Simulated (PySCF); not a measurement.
trifluoromethane (CHF3), SMILES FC(F)F. Heavy atoms are numbered as in [F:1][CH:2]([F:3])[F:4]. Hydrogens are named by the atom that carries them.

Geometry: B3LYP-D3(BJ)/def2-TZVP.

Computed with PBE/def2-TZVPD in PySCF.

Mulliken values depend strongly on the basis, most of all with diffuse functions as here. ESP charges are fitted to the potential on shells at 1.4 to 2.0 van der Waals radii. Atomic charges (e), one atom of each kind:

| atom | IAO | ESP fit | meta-Löwdin | Mulliken |
|---|---|---|---|---|
| F1 | ? | -0.15 | -0.25 | -0.17 |
| C2 (CH) | ? | 0.34 | 0.65 | 0.46 |
| H on C2 | ? | 0.11 | 0.11 | 0.05 |

Complete the blanks. (Estimate from the structure and the level; the computed values follow.)


- F1, IAO: -0.27
- C2 (CH), IAO: 0.66
- H on C2, IAO: 0.15
